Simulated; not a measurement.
Nudged elastic band run: BH6NO

Input file:

```yaml
crystal:
  periodic: [false, false, false]
  atoms:
    - { symbol: B, position_ang: [0.182629, -0.69867, 0.245715] }
    - { symbol: "N", position_ang: [0.060445, -0.167259, 1.547223] }
    - { symbol: H, position_ang: [-0.837653, -0.023896, 2.002889] }
    - { symbol: H, position_ang: [0.868909, 0.052609, 2.130643] }
    - { symbol: O, position_ang: [1.443902, -0.903062, -0.27034] }
    - { symbol: H, position_ang: [1.404284, -1.257759, -1.172695] }
    - { symbol: H, position_ang: [-0.828979, -0.962951, -0.388727] }
    - { symbol: H, position_ang: [-0.546934, 3.158083, 1.166848] }
    - { symbol: H, position_ang: [-0.374904, 2.406506, 1.168944] }
basis:
  gaussian: { orbitals: def2-SVP }
hamiltonian:
  xc: pbe
  dispersion: d4
neb:
  order_check: false
  images: 7
  f_tol: 0.05
  max_iterations: 60
  final_atoms:
    - { symbol: B, position_ang: [0.16086392, 0.38460818, 0.00588008] }
    - { symbol: "N", position_ang: [-0.12183227, 0.34331678, 1.68772051] }
    - { symbol: H, position_ang: [-0.37710595, -0.59662837, 2.02568895] }
    - { symbol: H, position_ang: [0.74579079, 0.61705468, 2.17219945] }
    - { symbol: O, position_ang: [1.31577455, -0.43739703, -0.21693471] }
    - { symbol: H, position_ang: [1.0542261, -1.2924273, -0.59206151] }
    - { symbol: H, position_ang: [-0.91933801, -0.00833353, -0.4634575] }
    - { symbol: H, position_ang: [0.37902431, 1.5931552, -0.15286346] }
    - { symbol: H, position_ang: [-0.86570443, 1.00025239, 1.9643282] }
  initial_path:
    images:
      - { positions_ang: [[0.182629, -0.69867, 0.245715], [0.060445, -0.167259, 1.547223], [-0.837653, -0.023896, 2.002889], [0.868909, 0.052609, 2.130643], [1.443902, -0.903062, -0.27034], [1.404284, -1.257759, -1.172695], [-0.828979, -0.962951, -0.388727], [-0.546934, 3.158083, 1.166848], [-0.374904, 2.406506, 1.168944]] }
      - { positions_ang: [[0.13619693, -0.54486754, 0.19100125], [0.04278243, -0.08656725, 1.63835696], [-0.85264535, -0.02258709, 2.11835191], [0.86999363, 0.15520562, 2.2005703], [1.38791886, -0.73013696, -0.36849547], [1.42543954, -1.23939969, -1.05320545], [-0.87943683, -0.75350993, -0.43441806], [-0.44647443, 2.71142634, 0.95399442], [-0.31207578, 2.11403751, 1.18434415]] }
      - { positions_ang: [[0.08976485, -0.39106509, 0.13628749], [0.02511987, -0.0058755, 1.72949092], [-0.86763771, -0.02127819, 2.23381482], [0.87107825, 0.25780224, 2.27049761], [1.33193572, -0.55721191, -0.46665095], [1.44659508, -1.22104039, -0.9337159], [-0.92989466, -0.54406887, -0.48010912], [-0.34601485, 2.26476968, 0.74114084], [-0.24924756, 1.82156902, 1.1997443]] }
      - { positions_ang: [[0.04333278, -0.23726263, 0.08157374], [0.0074573, 0.07481626, 1.82062488], [-0.88263006, -0.01996928, 2.34927773], [0.87216288, 0.36039886, 2.34042491], [1.27595259, -0.38428687, -0.56480642], [1.46775062, -1.20268108, -0.81422635], [-0.98035249, -0.3346278, -0.52580019], [-0.24555528, 1.81811302, 0.52828725], [-0.18641934, 1.52910052, 1.21514445]] }
      - { positions_ang: [[-0.00309929, -0.08346018, 0.02685999], [-0.01020526, 0.15550801, 1.91175885], [-0.89762242, -0.01866037, 2.46474063], [0.87324751, 0.46299548, 2.41035221], [1.21996945, -0.21136183, -0.6629619], [1.48890615, -1.18432178, -0.6947368], [-1.03081031, -0.12518674, -0.57149125], [-0.14509571, 1.37145636, 0.31543367], [-0.12359112, 1.23663203, 1.2305446]] }
      - { positions_ang: [[0.03789151, 0.03355691, 0.02161501], [-0.03811201, 0.2024602, 1.85574926], [-0.7674933, -0.16315237, 2.35497771], [0.84138333, 0.50151028, 2.35081402], [1.24392072, -0.26787063, -0.5514551], [1.38023614, -1.21134816, -0.66906798], [-1.00294224, -0.09597343, -0.54448281], [-0.0140657, 1.42688107, 0.19835939], [-0.30911945, 1.17753712, 1.4139905]] }
      - { positions_ang: [[0.07888231, 0.150574, 0.01637003], [-0.06601877, 0.24941239, 1.79973968], [-0.63736418, -0.30764437, 2.24521479], [0.80951915, 0.54002508, 2.29127583], [1.267872, -0.32437943, -0.4399483], [1.27156613, -1.23837454, -0.64339916], [-0.97507416, -0.06676013, -0.51747438], [0.1169643, 1.48230578, 0.08128511], [-0.49464777, 1.11844221, 1.5974364]] }
      - { positions_ang: [[0.11987311, 0.26759109, 0.01112505], [-0.09392552, 0.29636458, 1.74373009], [-0.50723507, -0.45213637, 2.13545187], [0.77765497, 0.57853988, 2.23173764], [1.29182327, -0.38088823, -0.3284415], [1.16289611, -1.26540092, -0.61773033], [-0.94720609, -0.03754683, -0.49046594], [0.2479943, 1.53773049, -0.03578918], [-0.6801761, 1.0593473, 1.7808823]] }
      - { positions_ang: [[0.16086392, 0.38460818, 0.00588008], [-0.12183227, 0.34331678, 1.68772051], [-0.37710595, -0.59662837, 2.02568895], [0.74579079, 0.61705468, 2.17219945], [1.31577455, -0.43739703, -0.21693471], [1.0542261, -1.2924273, -0.59206151], [-0.91933801, -0.00833353, -0.4634575], [0.37902431, 1.5931552, -0.15286346], [-0.86570443, 1.00025239, 1.9643282]] }
```

Command:

```bash
$ dft run input.yaml --threads 2 --pin off --max-ram 3072MiB --backend cpu --events-out ev --progress --plain --runs-dir out
```

Output, in part (warnings, iteration lines, the closing report on the highest movable image, with atoms numbered from 0):

```
NEB end point (image 0): max|allowed force component| = 1.131e-2 eV/Å (the criterion of neb.relax_end_points is 1.000e-2)
NEB end point (image 8): max|allowed force component| = 1.665e-2 eV/Å (the criterion of neb.relax_end_points is 1.000e-2)
NEB iter   1: max|band force component| = 1.114e1 eV/Å  barrier→ = 3.4549 eV  barrier← = 2.9838 eV  Δτ_max = 0.2000 Å  (226 SCF iters)
NEB iter   2: max|band force component| = 2.610e0 eV/Å  barrier→ = 2.4997 eV  barrier← = 2.0286 eV  Δτ_max = 0.2000 Å  (222 SCF iters)
NEB iter   3: max|band force component| = 6.679e0 eV/Å  barrier→ = 2.3437 eV  barrier← = 1.8726 eV  Δτ_max = 0.0997 Å  (209 SCF iters)
NEB iter   4: max|band force component| = 2.271e0 eV/Å  barrier→ = 1.9988 eV  barrier← = 1.5276 eV  Δτ_max = 0.1953 Å  (192 SCF iters)
NEB iter   5: max|band force component| = 1.455e0 eV/Å  barrier→ = 1.4314 eV  barrier← = 0.9603 eV  Δτ_max = 0.1946 Å  (194 SCF iters)
NEB iter   6: max|band force component| = 1.826e0 eV/Å  barrier→ = 1.6615 eV  barrier← = 1.1903 eV  Δτ_max = 0.1004 Å  (210 SCF iters)
NEB iter   7: max|band force component| = 6.187e-1 eV/Å  barrier→ = 1.7443 eV  barrier← = 1.2732 eV  Δτ_max = 0.1942 Å  (193 SCF iters)
NEB iter   8: max|band force component| = 1.203e0 eV/Å  barrier→ = 1.9169 eV  barrier← = 1.4457 eV  Δτ_max = 0.1011 Å  (200 SCF iters)
NEB iter   9: max|band force component| = 1.362e0 eV/Å  barrier→ = 1.8955 eV  barrier← = 1.4244 eV  Δτ_max = 0.0501 Å  (191 SCF iters)
NEB iter  10: max|band force component| = 6.855e-1 eV/Å  barrier→ = 1.7937 eV  barrier← = 1.3226 eV  CI = image 4  Δτ_max = 0.0998 Å  (189 SCF iters)
NEB iter  11: max|band force component| = 2.250e-1 eV/Å  barrier→ = 1.8167 eV  barrier← = 1.3456 eV  CI = image 4  Δτ_max = 0.1239 Å  (189 SCF iters)
NEB iter  12: max|band force component| = 2.087e-1 eV/Å  barrier→ = 1.7940 eV  barrier← = 1.3228 eV  CI = image 4  Δτ_max = 0.1867 Å  (192 SCF iters)
NEB iter  13: max|band force component| = 2.323e-1 eV/Å  barrier→ = 1.7390 eV  barrier← = 1.2678 eV  CI = image 4  Δτ_max = 0.0969 Å  (199 SCF iters)
NEB iter  14: max|band force component| = 2.291e-1 eV/Å  barrier→ = 1.7188 eV  barrier← = 1.2476 eV  CI = image 4  Δτ_max = 0.0966 Å  (191 SCF iters)
NEB iter  15: max|band force component| = 2.281e-1 eV/Å  barrier→ = 1.7055 eV  barrier← = 1.2343 eV  CI = image 4  Δτ_max = 0.0486 Å  (191 SCF iters)
NEB iter  16: max|band force component| = 1.389e-1 eV/Å  barrier→ = 1.6990 eV  barrier← = 1.2279 eV  CI = image 4  Δτ_max = 0.0490 Å  (196 SCF iters)
NEB iter  17: max|band force component| = 1.169e-1 eV/Å  barrier→ = 1.6973 eV  barrier← = 1.2261 eV  CI = image 4  Δτ_max = 0.0492 Å  (184 SCF iters)
NEB iter  18: max|band force component| = 1.403e-1 eV/Å  barrier→ = 1.6972 eV  barrier← = 1.2261 eV  CI = image 4  Δτ_max = 0.0493 Å  (183 SCF iters)
NEB iter  19: max|band force component| = 1.612e-1 eV/Å  barrier→ = 1.6968 eV  barrier← = 1.2257 eV  CI = image 4  Δτ_max = 0.0492 Å  (182 SCF iters)
NEB iter  20: max|band force component| = 1.597e-1 eV/Å  barrier→ = 1.6968 eV  barrier← = 1.2257 eV  CI = image 4  Δτ_max = 0.0492 Å  (170 SCF iters)
NEB iter  21: max|band force component| = 1.525e-1 eV/Å  barrier→ = 1.6968 eV  barrier← = 1.2257 eV  CI = image 4  Δτ_max = 0.0984 Å  (160 SCF iters)
NEB iter  22: max|band force component| = 1.778e-1 eV/Å  barrier→ = 1.6968 eV  barrier← = 1.2257 eV  CI = image 4  Δτ_max = 0.0491 Å  (153 SCF iters)
NEB iter  23: max|band force component| = 1.680e-1 eV/Å  barrier→ = 1.6968 eV  barrier← = 1.2257 eV  CI = image 4  Δτ_max = 0.0484 Å  (154 SCF iters)
NEB iter  24: max|band force component| = 1.947e-1 eV/Å  barrier→ = 1.6968 eV  barrier← = 1.2257 eV  CI = image 4  Δτ_max = 0.0247 Å  (150 SCF iters)
NEB iter  25: max|band force component| = 1.101e-1 eV/Å  barrier→ = 1.6968 eV  barrier← = 1.2257 eV  CI = image 4  Δτ_max = 0.0246 Å  (150 SCF iters)
NEB iter  26: max|band force component| = 7.131e-2 eV/Å  barrier→ = 1.6968 eV  barrier← = 1.2257 eV  CI = image 4  Δτ_max = 0.0494 Å  (148 SCF iters)
NEB iter  27: max|band force component| = 7.621e-2 eV/Å  barrier→ = 1.6968 eV  barrier← = 1.2257 eV  CI = image 4  Δτ_max = 0.0246 Å  (146 SCF iters)
NEB iter  28: max|band force component| = 5.650e-2 eV/Å  barrier→ = 1.6968 eV  barrier← = 1.2257 eV  CI = image 4  Δτ_max = 0.0246 Å  (137 SCF iters)
NEB iter  29: max|band force component| = 4.166e-2 eV/Å  barrier→ = 1.6968 eV  barrier← = 1.2257 eV  CI = image 4  Δτ_max = 0.0000 Å  (318 SCF iters)
Total energy: -4302.55078455 eV, -158.1158249585 hartree
Atom 0 at     0.040167     0.034726     0.280630 Å, force    -0.000147     0.000055    -0.000068 eV/Å
Atom 1 at    -0.074584     0.295578     1.831465 Å, force     0.000097     0.000047     0.000033 eV/Å
Atom 2 at    -0.800478    -0.197523     2.358299 Å, force    -0.000024     0.000017     0.000001 eV/Å
Atom 3 at     0.828515     0.277087     2.316655 Å, force    -0.000014    -0.000053     0.000030 eV/Å
Atom 4 at     1.284004    -0.492857    -0.090223 Å, force     0.000120    -0.000009     0.000064 eV/Å
Atom 5 at     1.287778    -0.763208    -1.023217 Å, force    -0.000023     0.000002    -0.000051 eV/Å
Atom 6 at    -1.011397    -0.351526    -0.220843 Å, force     0.000009    -0.000024    -0.000002 eV/Å
Atom 7 at    -0.023451     1.466767    -0.029638 Å, force     0.000003    -0.000025    -0.000000 eV/Å
Atom 8 at    -0.158855     1.334557     1.007372 Å, force    -0.000020    -0.000009    -0.000007 eV/Å
Dipole moment:    -0.047405    -0.074052     0.247612 e Å
```

It converged. Neighbouring images differ by up to 1.3 eV, so the band resolves the path poorly. A vibrational analysis at the climbing image gives one clearly imaginary mode, 1258i cm⁻¹: a first-order saddle point. The orbitals stay closed-shell, which can raise the energy where a bond breaks towards radicals; this wasn't checked here.

Final band (atoms are numbered from 1 in the order of the input):

| image | path coordinate (Å) | energy (eV) | H8–H9 (Å) | B1–H8 (Å) | N2–H9 (Å) |
| --- | --- | --- | --- | --- | --- |
| 0 | 0.00 | 0.00 | 0.77 | 4.03 | 2.64 |
| 1 | 0.86 | 0.01 | 0.77 | 3.63 | 2.65 |
| 2 | 1.72 | 0.05 | 0.77 | 3.10 | 2.58 |
| 3 | 2.58 | 0.38 | 0.78 | 2.27 | 2.09 |
| 4 | 3.44 | 1.70 | 1.05 | 1.47 | 1.33 |
| 5 | 4.04 | 0.88 | 1.72 | 1.28 | 1.04 |
| 6 | 4.64 | 0.55 | 2.29 | 1.25 | 1.03 |
| 7 | 5.24 | 0.49 | 2.39 | 1.24 | 1.03 |
| 8 | 5.84 | 0.47 | 2.53 | 1.24 | 1.03 |

The run took 2.8 min on 2 threads of Arm Neoverse V1, on a shared host, peak memory 0.14 GiB.
